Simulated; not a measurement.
**Property card for SiO2**

SiO2:
```
SiO2
1.0
    4.07117     0.00000     0.00000
    0.00000     5.02952     0.00000
    0.00000     0.00000     4.48259
Si O
4 8
Direct
  0.50000   0.34815   0.75000
  0.50000   0.65185   0.25000
  0.00000   0.15185   0.25000
  0.00000   0.84815   0.75000
  0.26884   0.61795   0.58039
  0.73116   0.38205   0.41961
  0.23116   0.88205   0.08039
  0.76884   0.11795   0.91961
  0.76884   0.88205   0.41961
  0.23116   0.11795   0.58039
  0.73116   0.61795   0.91961
  0.26884   0.38205   0.08039
```

Space group Pbcn (No. 60); conventional cell a = 4.0712 Å, b = 5.0295 Å, c = 4.4826 Å, α = β = γ = 90.00°.

Method: r²SCAN in a plane-wave PAW code. Structure relaxed to zero pressure with the same functional. Other levels are named where they apply.

**Cell and energy**

Volume per atom: 7.65 Å³
Density: 4.35 g/cm³
Formation energy from the elements (no fitted shifts): -2.79 eV/atom

**Electronic structure**

- Band gap: 6.77 eV (direct)
- Valence-band maximum: at Γ
- Conduction-band minimum: at Γ
- Electron effective mass: 0.39, 0.43, 0.43 mₑ (principal values)
- Hole effective mass: 0.40, 3.9, 4.9 mₑ (principal values)
- HSE06 gap on the r²SCAN cell: 7.87 eV

**Mechanics**

Bulk modulus (Birch–Murnaghan fit): 327 GPa
Pressure derivative B′: 4.3
Elastic constants (relaxed ions, GPa): C11 = 579, C22 = 626, C33 = 702, C12 = 182, C13 = 176, C23 = 177, C44 = 220, C55 = 247, C66 = 266
Mechanical stability: stable (all eigenvalues of C positive)
Hill bulk and shear moduli: 330 and 237 GPa
Young's modulus: 574 GPa
Poisson's ratio: 0.21
Debye temperature from the elastic constants: 1230 K

**Dielectric response**

Electronic dielectric constant ε∞ (DFPT): 3.24 (xx), 3.33 (yy), 3.37 (zz)
Static dielectric constant ε0 (ions relaxed, cell fixed): 10.5 (xx), 11.6 (yy), 10.1 (zz)
Born charges (a third of the trace): Si +3.96, O -1.98 e

**Phonons**

- Highest zone-centre frequency (without LO–TO term): 934 cm⁻¹
- Zone-centre stability: no imaginary mode at Γ

**Charges**

Bader charges: Si +3.35, O -1.67 e

Measured values beside these (the calculation is for a static lattice, so differences also hold thermal and zero-point effects unless the basis says static lattice):

```tsv
quantity	measured	r²SCAN	basis and source
V (Å³/atom)	7.57	7.65	room temperature; 300 K; as given in Stixrude, Lithgow-Bertelloni (2024), HeFESTo parameters 010123, as shipped in burnman 2.1.0
```

The first step of the workflow began from a Materials Project structure, measured or hypothetical; the Crystallography Open Database copy checked does not list it. It is not the phase usual at ambient conditions (space group No. 92, 152, 154). The r²SCAN relaxation kept the symmetry of its start. The references are the lowest solids computed at this level, not always the standard phases (solids in place of the gases).

Potentials: the earlier of the program's two PAW sets. The files were generated under PBE; for other functionals the program regenerates the frozen cores, and for LDA and PBEsol the local potential too.
